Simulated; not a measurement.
For α-phase S, LDA (plane waves, PAW) gives:

| Quantity | Result |
|---|---|
| volume per atom | 22.48 Å³/atom |
| cohesive energy | 3.86 eV/atom |

**Question.** What does PBE (plane waves, PAW) give for the same quantities?

**Answer.** 
- equilibrium volume per atom: 38.54 Å³/atom (rises by 71 %)
- cohesive energy: 3.06 eV/atom (drops by 0.80 eV/atom)

Changes are worked out from the printed values.

Unless a cell is named, each level is at its own relaxed cell.

Caveats: PBE lacks the dispersion forces that hold the S₈ rings together, so its cell is far larger than the published one, and its energy is so flat in volume that the relaxed volume is uncertain by a few per cent; the relaxation could not lower the start's symmetry, so the cell can be a saddle point above a distorted one (LDA, PBE). The program's density-functional and Hartree–Fock values are scalar-relativistic unless marked +SOC, with PAW data made under PBE.
